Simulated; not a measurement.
Input file:

```yaml
crystal:
  periodic: [false, false, false]
  atoms:
    - {symbol: Sb, position_ang: [0.000000, -0.030373, 0.029353]}
    - {symbol: H, position_ang: [0.000000, 2.862034, -5.044066]}
    - {symbol: H, position_ang: [0.000000, 0.807006, 1.498156]}
basis:
  gaussian: {orbitals: def2-mTZVP, fitting: {mean_field: def2-universal-jkfit}}
total_charge: 1
magnetization: {spin_polarized: false, initial_magnetization: 2}
correlation: {method: fic_mrcisd_q, electrons: outside_noble_gas, active_space: {window: {electrons: 4, orbitals: 4}, states: [{multiplicity: 4, weights: [-1, 1]}]}}
accuracy: high
scf: {lower_state_search: light}
```

```sh
$ dft run in.yaml --threads 1 --pin off --events-out ev --progress --plain --max-ram 2393MiB
```

(1) One thing in this input was set wrong on purpose, beside settings that are merely unusual. What is the gravest fault, and what does the program do?

Results:

(1) Impossible set of states or weights. How the run ends: refused.
```
Error: set 0 asks for 2 states and needs as many positive weights; it has [-1.0, 1.0]
```

Run time: the calculation behind this (3 atoms in its input) lasted 0.03 s of wall time on one thread of Intel Xeon at 2.5 GHz. The host was shared, and the program was a development build.
